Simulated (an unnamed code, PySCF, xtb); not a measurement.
Pulling on the Si2–F1 bond in SiF4 (SMILES F[Si](F)(F)F) (multiplicity 1 held, fragments rigid). Energies count from the point at 1.567 Å.
Geometry at that point (charge 0, multiplicity 1):
```csv
atom,x (Å),y (Å),z (Å)
F,0.4310,1.1593,-0.9627
Si,0.0000,0.0000,0.0000
F,-0.5503,0.6076,1.3359
F,-1.1193,-0.8581,-0.6838
F,1.2386,-0.9089,0.3107
```

Unrestricted levels (U-) break spin symmetry where that is lower. Left out are points that failed, MP2 points that dive below the minimum, coupled-cluster points behind a jump of the amplitudes or a sharp parting from full CI or MRCI, small-basis points behind a change of solution, and semi-empirical points at long bonds. Levels need not reach the same state.

Rows in 3-21G, 6-31G* carry no dispersion term and start afresh at each structure (6-31G* with six Cartesian d functions).

Programs: the unnamed code with Gaussian orbitals; PySCF for 3-21G rows, 6-31G* rows; xtb for the GFN methods. Values without a source in brackets are computed. The GFN methods have no spin term and hold the electronic entropy of 300 K.

Energies in eV.

```
R (Å)  GFN2-xTB  R-HF/3-21G  R-HF/6-31G*  U-PBE/cc-pV(T+d)Z  U-B3LYP/cc-pV(T+d)Z
-----  --------  ----------  -----------  -----------------  -------------------
1.254      5.21        5.02         3.92               3.88                 3.71
1.411      0.75        1.01         0.65               0.73                 0.65
1.567      0.00        0.00         0.00               0.00                 0.00
1.724      0.34        0.37         0.49               0.29                 0.37
1.881      0.97        1.34         1.43               0.97                 1.13
2.116      1.98         ___         3.07               2.19                 2.44
2.351      2.90        4.77         4.64               3.34                 3.67
2.743      4.13        6.99         6.84               4.86                 5.29
3.135      4.92         ___         8.48               5.80                 6.11
3.605      5.44       10.02         9.86               6.32                 6.58
4.232      5.71       11.19        11.02               6.61                 6.83
5.016  left out    left out        11.81               6.75                 6.94
```

Some entries are withheld; supply them.


- 2.116, R-HF/3-21G: 3.10
- 3.135, R-HF/3-21G: 8.61

Doubts at one or more of the structures used: a restricted determinant that unrestricted orbitals would lower (R-HF/3-21G, R-HF/6-31G*); a spin-contaminated determinant (U-PBE/cc-pV(T+d)Z, U-B3LYP/cc-pV(T+d)Z).
